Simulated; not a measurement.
Reaction: C3H6 (prop-1-ene, SMILES C=CC) → C3H5 (SMILES C=[C]C, doublet) + H (doublet) (the C-H bond breaks)
Each species at its own B3LYP-D3(BJ)/def2-TZVP minimum.

Total energies in hartree. Radicals and triplets start from unrestricted determinants; spin-orbit coupling is neglected. Cores are frozen in correlated methods. No relativity. For partners of very few electrons the exact lower level stands in for a higher one. The UHF reference of C3H5 (C=[C]C, doublet) is spin-contaminated (<S^2> up to 0.16 over the pure value in the sets run).

```tsv
species	HF/cc-pVTZ	CCSD(T)/cc-pVTZ	HF/cc-pVQZ	CCSD(T)/cc-pVQZ	CCSD(T)/cc-pVDZ	CCSDT(Q)/cc-pVDZ
1: C3H6 (prop-1-ene, SMILES CC=C)	-117.11649	-117.68229	-117.12419	-117.71699	-117.55627	-117.55799
2: C3H5 (SMILES C=[C]C, doublet)	-116.47640	-117.00030	-116.48391	-117.03389	-116.88025	-116.88255
3: H (doublet)	-0.49981	-0.49981	-0.49995	-0.49995	-0.49928	-0.49928
```

**Question.** Work out the bond dissociation energy (0 K, harmonic B3LYP-D3(BJ) zero-point energies) in kcal/mol: take Hartree-Fock from cc-pVQZ, extrapolate the CCSD(T) correlation energy as X^-3 (X = 3, 4), and add CCSDT(Q) - CCSD(T) in cc-pVDZ. The further terms named in the bracket sum to -0.01424 hartree. 1 hartree = 627.51 kcal/mol.

**Answer.** 
Species 1: correlation (64·(-0.59280) - 27·(-0.56580))/37 = -0.61250; step -0.00172; E1 = -117.12419 + (-0.61250) + (-0.00172) = -117.73841
Species 2: correlation (64·(-0.54998) - 27·(-0.52390))/37 = -0.56901; step -0.00230; E2 = -116.48391 + (-0.56901) + (-0.00230) = -117.05522
Species 3: correlation (64·(0.00000) - 27·(0.00000))/37 = 0.00000; step +0.00000; E3 = -0.49995 + (0.00000) + (+0.00000) = -0.49995
-1·E1 +1·E2 +1·E3 -0.01424 = 0.16900 hartree = 106.1 kcal/mol.
